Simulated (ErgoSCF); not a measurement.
# One shape, several levels: BNH2F (SMILES N[B]F)

We compute a comparison of 5 runs (UHF/STO-3G, UHF/3-21G, UHF/def2-SVP, UB3LYP/def2-SVP, UPBE0/def2-SVP) of BNH2F. 

Program for the calculation: ErgoSCF 3.8.

## Step 1: The structure to begin with

The species is BNH2F (5 atoms), meant as a doublet with charge 0. As SMILES, `N[B]F`. The shape is that of a PBE0-D4/def2-TZVP optimisation. This is one conformer, not always the lowest.

Bond lengths: N1–B2 1.384 Å, B2–F3 1.324 Å, N1–H4 1.003 Å, N1–H5 1.010 Å. Angles: N1–B2–F3 122.6°, B2–N1–H4 122.5°, B2–N1–H5 122.8°, H4–N1–H5 114.7°.

## Step 2: The energy at UHF/STO-3G (run 1)

The input, job.ego:

```
set_nthreads("env")
molecule_inline
N     -0.59564167     0.53781606    -0.56370530
B      0.48528167    -1.70963522     0.22544433
F      2.24216005    -1.80865687     2.00424353
H     -1.92676476     0.60849181    -1.91240284
H     -0.11054898     2.23308936     0.16799665
EOF
tmpdir = "."
scf.max_number_of_iterations = 120
spin_polarization = 1
scf.use_diagonalization = 1
basis = "STO-3G"
scf.output_mulliken_pop = 1
run "HF"
```

The basis set STO-3G is read from a file made from the Basis Set Exchange's data (not shown).

Run with:

```
$ ergo job.ego
```

What it wrote:

```text
[...]
INSC SCF_general constructor, number of basis functions: 17
[...]
INSC Energy   1 =       -146.57106577861
[...]
INDE E_LUMO =          0.32803537825
[...]
INSC Energy  14 =       -177.32538469968  ( diff     -0.000000000004633 )
[...]
RESC CONVERGED after  14 iterations.
RESC FINAL ENERGY:       -177.32538469968
RESC FINAL <S2> =          0.75468738320
[...]
INSC SCF: dipole_moment_x [atomic units] =      -0.37070627
INSC SCF: dipole_moment_y [atomic units] =       0.38387906
INSC SCF: dipole_moment_z [atomic units] =      -0.32473125
[...]
```

Wall time 1.4 s (1 thread of Arm Neoverse V1, shared host); peak memory 0.26 GiB.

## Step 3: A single-point energy at UHF/3-21G (run 2)

The input, job.ego:

```
set_nthreads(1)
molecule_inline
N  -0.59564167 0.53781606 -0.56370530
B  0.48528167 -1.70963522 0.22544433
F  2.24216005 -1.80865687 2.00424353
H  -1.92676476 0.60849181 -1.91240284
H  -0.11054898 2.23308936 0.16799665
EOF
scf.use_diagonalization = 1
scf.output_mulliken_pop = 1
scf.max_number_of_iterations = 120
basis = "3-21G"
spin_polarization = 1
tmpdir = "."
run "HF"
```

The basis set 3-21G is read from a file made from the Basis Set Exchange's data (not shown).

Run with:

```
$ ergo job.ego
```

What it wrote:

```text
[...]
INSC SCF_general constructor, number of basis functions: 31
[...]
INSC Energy   1 =       -109.40815360211
[...]
INDE E_LUMO =          0.13910137096
[...]
INSC Energy  19 =       -178.80731497787  ( diff     -0.000000000004889 )
[...]
RESC CONVERGED after  19 iterations.
RESC FINAL ENERGY:       -178.80731497787
RESC FINAL <S2> =          0.75458124179
[...]
INSC SCF: dipole_moment_x [atomic units] =      -0.59302616
INSC SCF: dipole_moment_y [atomic units] =       0.73764127
INSC SCF: dipole_moment_z [atomic units] =      -0.50220720
[...]
```

Run time: 2 s. Hardware: 1 thread of Arm Neoverse V1, shared host; peak memory 0.26 GiB.

Runs 3 to 4 aren't shown in full; the table further down has their settings and results.

## Step 4: The energy at UPBE0/def2-SVP (run 5)

The input, run.inp:

```
set_nthreads(1)
molecule_inline
N  -0.59564167 0.53781606 -0.56370530
B  0.48528167 -1.70963522 0.22544433
F  2.24216005 -1.80865687 2.00424353
H  -1.92676476 0.60849181 -1.91240284
H  -0.11054898 2.23308936 0.16799665
EOF
XC.sparse_mode = 0
basis = "def2-SVP"
tmpdir = "."
scf.use_diagonalization = 1
scf.max_number_of_iterations = 120
XC.angint = 41
spin_polarization = 1
XC.radint = 1e-11
scf.output_mulliken_pop = 1
run "PBE0"
```

The basis set def2-SVP is read from a file made from the Basis Set Exchange's data (not shown).

Run with:

```
$ ergo run.inp
```

What it wrote:

```text
[...]
INDF Weighted mixed functional:
[...]
INSC Energy   1 =        -75.60676543393
[...]
INDE E_LUMO =         -0.03288625250
[...]
INSC Energy  18 =       -180.34195789582  ( diff     -0.000000000001080 )
[...]
RESC CONVERGED after  18 iterations.
RESC FINAL ENERGY:       -180.34195789582
RESC FINAL <S2> =          0.75274835233
[...]
INSC SCF: dipole_moment_x [atomic units] =      -0.48174993
INSC SCF: dipole_moment_y [atomic units] =       0.82722348
INSC SCF: dipole_moment_z [atomic units] =      -0.37613391
[...]
```

Wall time 17 s (1 thread of Arm Neoverse V1, shared host); peak memory 0.26 GiB.

## Step 5: Overview of the runs

```tsv
run	level	integration grid	radint	angular grid order	energy (Eh)	dipole moment (D)	⟨S²⟩	wall time
1	UHF/STO-3G	–	–	–	-177.325385	1.59	0.755	1.4 s
2	UHF/3-21G	–	–	–	-178.807315	2.72	0.755	2 s
3	UHF/def2-SVP	–	–	–	-179.640136	2.60	0.754	14 s
4	UB3LYP/def2-SVP	Turbo	1e-11	41	-180.538694	2.58	0.752	16 s
5	UPBE0/def2-SVP	Turbo	1e-11	41	-180.341958	2.61	0.753	17 s
```

## Step 6: Summary of results

```
            quantity          value
 run 5: total energy  -180.34196 Eh
run 5: dipole moment         2.61 D
         run 5: ⟨S²⟩          0.753
```

**Reading.** The dipole moment runs from 1.59 D (UHF/STO-3G) to 2.72 D (UHF/3-21G). Totals of different functionals can't be ranked against each other. In run 1 the basis is minimal, so dipoles, gaps and forces are rough. All runs together took 50 s, the longest 17 s.
